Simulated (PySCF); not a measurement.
# Core-level binding energies of sec-butylamine

Species: sec-butylamine, C4H11N.
Numbering: `[CH3:1][CH2:2][C@@H:3]([CH3:4])[NH2:5]`

Theory: delta-SCF UKS SCAN, pcX-2 on the ionised atom, pcseg-1 elsewhere, spin-free X2C in PySCF. Vertical ΔSCF values, vacuum level as zero.

**Question.** Give the core binding energies atom by atom.

**Answer.** 
```csv
atom(s),environment,level,binding energy (eV),above the level's lowest (eV),count
C1,methyl carbon,C 1s,290.52,+0.17,1
C2,chain CH2 carbon,C 1s,290.35,0.00,1
C3,sp3 carbon bound to nitrogen,C 1s,291.20,+0.85,1
C4,methyl carbon,C 1s,290.39,+0.04,1
N5,primary amine nitrogen,N 1s,404.74,0.00,1
```

Lowest listed C 1s: C2, bonded to 2 C and 2 H. Highest, 0.85 eV above it: C3, bonded to N, 2 C and H. The widest gap between neighbouring values is 0.68 eV, between 290.52 and 291.20 eV. Summing the Pauling electronegativity differences to the bonded atoms, each weighted by its formal bond order, gives -0.70 for the lowest site and +0.14 for the highest; no listed site has a larger sum than the highest. The smallest sum, -1.05, belongs to C4, 0.04 eV above the lowest. The values 290.35 and 290.39 eV lie too close for their order to be trusted.

**Question.** Express the binding energy of C 1s of C4 in atomic units and per mole.

**Answer.** 290.39 eV = 10.6716 Eh = 28018 kJ/mol.

**Question.** What is the C 1s shift of C3 against C4?

**Answer.** 291.20 − 290.39 = +0.81 eV, or +78 kJ/mol.

The structure is a single PBE0-D3(BJ)/def2-SVP conformer in the gas phase; no vibrational or solvent corrections.

Shape of the structure used: `[CH3:1][CH2:2][C@@H:3]([CH3:4])[NH2:5]`: C1–C2–C3–C4 62°, H–N5–C3–C2 178°, H–N5–C3–C2 61°.

Timing: the PySCF run behind this (16 atoms in its input) took 35 s on one thread (processor not recorded).
